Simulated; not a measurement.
System: C2H, charge 0, multiplicity 2. It need not be the lowest isomer of its formula. 
Structure (B3LYP-D3(BJ)/def2-TZVP minimum search):
SMILES: [C][CH]
```xyz
3

H      0.0000     0.0000    -1.5362
C      0.0000     0.0000    -0.4720
C      0.0000     0.0000     0.7280
```
Charge 0, spin multiplicity 2.

Wanted: atomisation energy (electronic, to ground-state atoms), in eV. Valence correlation only, unless marked. UHF or UKS for open shells. No spin-orbit coupling. No relativistic terms. The coupled-cluster limit lacks core correlation, which all-electron functionals hold. Basis-set limits of correlation are two-point, X^-3; Hartree-Fock from the larger set.

The UHF reference is spin-contaminated (<S^2> 0.36 over the pure value in the largest basis). The T1 diagnostic of CCSD in the largest basis is 0.062, which is high, so the coupled-cluster rows are less sure than usual.

```
level                                        program  atomisation energy (eV)
------------------------------------  --------------  -----------------------
LC-wPBE-D3(BJ)/def2-TZVPD            unnamed + dftd3                      [?]
SCS-MP2/cc-pVQZ                              unnamed                    10.88
CCSD/def2-TZVPP                              unnamed                    10.79
CCSD(T)/CBS(def2-TZVPPD,def2-QZVPPD)         unnamed                    11.41
```

What belongs in the gaps?


- LC-wPBE-D3(BJ)/def2-TZVPD, atomisation energy (eV): 11.45
